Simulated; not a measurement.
1T (CdI2-type) HfTe2, treated with r²SCAN+rVV10 (plane waves, PAW).

Run with plane-wave cutoff 560 eV, 18×18×8 k mesh (along the axes of the cell as run), Fermi–Dirac smearing 0.05 eV, scalar-relativistic PAW data made under PBE.

Properties against volume:

Shape and atoms are relaxed at each volume.

```csv
V (Å³/atom),P (GPa),c (Å),a (Å)
29.591,1.17,6.599,3.941
30.208,0.54,6.675,3.959
30.824,0.00,6.756,3.976
31.440,-0.44,6.841,3.990
32.057,-0.79,6.933,4.002
```

Note: the relaxation could not lower the start's symmetry, so the cell can be a saddle point above a distorted one; the bulk modulus comes from volumes at which shape and atoms were relaxed.
